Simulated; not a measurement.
**One shape, several levels: AlH3Cl− (SMILES [AlH3-][Cl])**

Wanted: a comparison of 6 runs (B2PLYP/STO-3G, PBE/STO-3G, UB3LYP/STO-3G, UPBE0/STO-3G, UMP2/STO-3G, UCCSD(T)/STO-3G) of AlH3Cl−. 

Program for the calculation: unnamed code.

5 further runs of the same task are left out: 3 that didn't finish, 2 set aside as unsound or not needed.

### Step 1. The structure to begin with

AlH3Cl−: 5 atoms, total charge -1, spin state singlet. SMILES: `[AlH3-][Cl]`. The H5–Al1 distance was set to 2.010 Å, away from the relaxed value.

Bond lengths: Al1–Cl2 2.098 Å, Al1–H3 1.609 Å, Al1–H4 1.608 Å. Angles: Cl2–Al1–H3 107.0°, Cl2–Al1–H4 107.0°, H3–Al1–H4 111.8°.

### Step 2. A single-point energy at B2PLYP/STO-3G (run 1)

Input file job.yaml:

```yaml
crystal:
  periodic: [false, false, false]
  atoms:
    - {symbol: Al, position_ang: [-0.210487, 0.091841, -0.308323]}
    - {symbol: Cl, position_ang: [-1.882367, 0.090171, 0.958427]}
    - {symbol: H, position_ang: [-0.093557, 1.570771, -0.930013]}
    - {symbol: H, position_ang: [-0.479837, -1.014129, -1.444123]}
    - {symbol: H, position_ang: [1.387660, -0.369540, 0.820730]}
basis:
  gaussian:
    orbitals: STO-3G
total_charge: -1
accuracy: high
hamiltonian:
  xc: {name: B2PLYP}
correlation:
  frozen_orbitals: {Al: 5, Cl: 5, H: 0}
```

Run with:

```sh
dft run job.yaml --threads 1 --pin off --max-ram 2610MiB --events-out events.jsonl --progress --plain --runs-dir runs
```

What it wrote:

```text
Warning: RAYON_NUM_THREADS=1 ignored (pool sized by the plan → 1); use --threads N
Functional definition: B2PLYP
  name "B2PLYP"
  parameter a = 0.53
  parameter c = 0.27
  exchange = (1 - a)*b88_x + a*exact_x
  correlation = (1 - c)*lyp_c + c*(mp2_os + mp2_ss)
362 factors; integrals over basis functions are off by at most 7.8e-9 eV
mean field evaluation 1: about -18940.0587 eV, gradient 2.1e1 eV
mean field evaluation 2: about -18940.0452 eV, gradient 2.1e1 eV
mean field evaluation 4: about -18941.9133 eV, gradient 4.3e-1 eV
mean field evaluation 8: about -18941.9104 eV, gradient 3.3e-4 eV
mean field -18941.91037591 eV, -696.1023670268 hartree, gradient 1.6e-8 eV, S^2 0.000000; 0 other end points of the search recorded, 0 dependent functions left out
10 core orbitals not correlated: weight in the atoms' cores, before any rotation towards them, 1.000 or more for the frozen orbitals, at most 0.000 for the correlated occupied ones
reference -18941.91039423 eV, -696.1023676998 hartree; 7, 7 occupied and 4, 4 virtual orbitals, 362 factors
second order -1.55909477 eV of doubles, -0.00000000 eV of singles
Total energy: -18942.33134981 eV, -696.1178375322 hartree
```

Run time: 2.5 s. Hardware: 1 thread of Intel Xeon Platinum 8259CL at 2.50GHz (Skylake/Cascade Lake), shared host; peak memory 0.12 GiB.

### Step 3. A single-point energy at PBE/STO-3G (run 2)

Input file run.yaml:

```yaml
crystal:
  periodic: [false, false, false]
  atoms:
    - symbol: Al
      position_ang: [-0.210487, 0.091841, -0.308323]
    - symbol: Cl
      position_ang: [-1.882367, 0.090171, 0.958427]
    - symbol: H
      position_ang: [-0.093557, 1.570771, -0.930013]
    - symbol: H
      position_ang: [-0.479837, -1.014129, -1.444123]
    - symbol: H
      position_ang: [1.387660, -0.369540, 0.820730]
basis:
  gaussian:
    orbitals: STO-3G
total_charge: -1
hamiltonian:
  xc: {name: PBE}
accuracy: high
```

Run with:

```sh
dft run run.yaml --threads 1 --pin off --max-ram 2610MiB --events-out events.jsonl --progress --plain --runs-dir runs
```

What it wrote:

```text
Warning: RAYON_NUM_THREADS=1 ignored (pool sized by the plan → 1); use --threads N
Functional definition: PBE
  name "PBE"
  parameter kappa = 0.804
  parameter beta = 0.06672455060314922
  exchange = pbe_x(kappa = kappa, mu = beta*pi^2/3)
  correlation = pbe_c(beta = beta)
362 factors; integrals over basis functions are off by at most 7.8e-9 eV
mean field evaluation 1: about -18937.5644 eV, gradient 3.0e1 eV
mean field evaluation 2: about -18934.8479 eV, gradient 3.8e1 eV
mean field evaluation 4: about -18941.1200 eV, gradient 1.1e0 eV
mean field evaluation 8: about -18941.0670 eV, gradient 2.7e-3 eV
mean field evaluation 16: about -18941.0670 eV, gradient 2.6e-8 eV
mean field -18941.06703977 eV, -696.0713749951 hartree, gradient 2.6e-8 eV, S^2 0.000000; 0 other end points of the search recorded, 0 dependent functions left out
reference -18941.06704160 eV, -696.0713750623 hartree; 17, 17 occupied and 4, 4 virtual orbitals, 362 factors
Total energy: -18941.06704160 eV, -696.0713750623 hartree
```

Wall time 1.7 s (1 thread of Intel Xeon Platinum 8259CL at 2.50GHz (Skylake/Cascade Lake), shared host); peak memory 0.12 GiB.

### Step 4. A single-point energy at UB3LYP/STO-3G (run 3)

Input file in.yaml:

```yaml
crystal:
  periodic: [false, false, false]
  atoms:
    - {symbol: Al, position_ang: [-0.210487, 0.091841, -0.308323]}
    - {symbol: Cl, position_ang: [-1.882367, 0.090171, 0.958427]}
    - {symbol: H, position_ang: [-0.093557, 1.570771, -0.930013]}
    - {symbol: H, position_ang: [-0.479837, -1.014129, -1.444123]}
    - {symbol: H, position_ang: [1.387660, -0.369540, 0.820730]}
basis:
  gaussian:
    orbitals: STO-3G
total_charge: -1
hamiltonian:
  xc: {name: B3LYP}
accuracy: high
magnetization:
  spin_polarized: true
  initial_magnetization: 0
```

Run with:

```sh
dft run in.yaml --threads 1 --pin off --max-ram 2610MiB --events-out events.jsonl --progress --plain --runs-dir runs
```

What it wrote:

```text
Warning: RAYON_NUM_THREADS=1 ignored (pool sized by the plan → 1); use --threads N
Functional definition: B3LYP
  name "B3LYP"
  parameter a0 = 0.2
  parameter ax = 0.72
  parameter ac = 0.81
  exchange = (1 - a0 - ax)*slater_x + ax*b88_x + a0*exact_x
  correlation = (1 - ac)*vwn_rpa_c + ac*lyp_c
362 factors; integrals over basis functions are off by at most 7.8e-9 eV
mean field evaluation 1: about -18948.5054 eV, gradient 1.8e1 eV
mean field evaluation 2: about -18948.7714 eV, gradient 1.7e1 eV
mean field evaluation 4: about -18951.3117 eV, gradient 2.0e-1 eV
mean field evaluation 8: about -18951.2634 eV, gradient 1.7e-3 eV
mean field evaluation 16: about -18951.2634 eV, gradient 7.8e-9 eV
mean field -18951.26342963 eV, -696.4460854113 hartree, gradient 7.8e-9 eV, S^2 0.000000; 0 other end points of the search recorded, 0 dependent functions left out
reference -18951.26345801 eV, -696.4460864540 hartree; 17, 17 occupied and 4, 4 virtual orbitals, 362 factors
Total energy: -18951.26345801 eV, -696.4460864540 hartree
```

Run time: 3.9 s. Hardware: 1 thread of Intel Xeon Platinum 8259CL at 2.50GHz (Skylake/Cascade Lake), shared host; peak memory 0.15 GiB.

Runs 4 to 5 aren't shown in full; the table further down has their settings and results.

### Step 5. The energy at UCCSD(T)/STO-3G (run 6)

Input file molecule.yaml:

```yaml
crystal:
  periodic: [false, false, false]
  atoms:
    - {symbol: Al, position_ang: [-0.210487, 0.091841, -0.308323]}
    - {symbol: Cl, position_ang: [-1.882367, 0.090171, 0.958427]}
    - {symbol: H, position_ang: [-0.093557, 1.570771, -0.930013]}
    - {symbol: H, position_ang: [-0.479837, -1.014129, -1.444123]}
    - {symbol: H, position_ang: [1.387660, -0.369540, 0.820730]}
basis:
  gaussian:
    orbitals: STO-3G
total_charge: -1
scf:
  omitted_lower_state_checks: [cluster_reference, increment]
correlation:
  method: ccsd_t
  frozen_orbitals: {Al: 5, Cl: 5, H: 0}
accuracy: high
magnetization:
  spin_polarized: true
```

Run with:

```sh
dft run molecule.yaml --threads 1 --pin off --max-ram 2610MiB --events-out events.jsonl --progress --plain --runs-dir runs
```

What it wrote:

```text
Warning: RAYON_NUM_THREADS=1 ignored (pool sized by the plan → 1); use --threads N
[... 11 lines left out ...]
10 core orbitals not correlated: weight in the atoms' cores, before any rotation towards them, 0.999 or more for the frozen orbitals, at most 0.000 for the correlated occupied ones
[... 20 lines left out ...]
Total energy: -18920.34176580 eV, -695.3097352250 hartree
Checks for a lower state left out: cluster_reference, increment
```

Wall time 0.5 s (1 thread of Intel Xeon Platinum 8259CL at 2.50GHz (Skylake/Cascade Lake), shared host).

### Step 6. All runs side by side

```csv
run,level,frozen core orbitals,energy (Eh),wall time
1,B2PLYP/STO-3G,10,-696.117838,2.5 s
2,PBE/STO-3G,–,-696.071375,1.7 s
3,UB3LYP/STO-3G,–,-696.446086,3.9 s
4,UPBE0/STO-3G,–,-696.182941,3.3 s
5,UMP2/STO-3G,10,-695.289511,0.39 s
6,UCCSD(T)/STO-3G,10,-695.309735,0.5 s
```

### Step 7. What came out

```
                                           quantity          value
                                run 6: total energy  -695.30974 Eh
run 6: correlation energy (10 core orbitals frozen)      -62.8 mEh
                              run 6: (T) correction      -0.52 mEh
                               run 6: T1 diagnostic          0.010
```

What this shows: Totals of different functionals can't be ranked against each other. In runs 1, 2, 3, 4, 5, 6 the basis is minimal, so the values are rough. All runs together took 12 s, the longest 3.9 s.
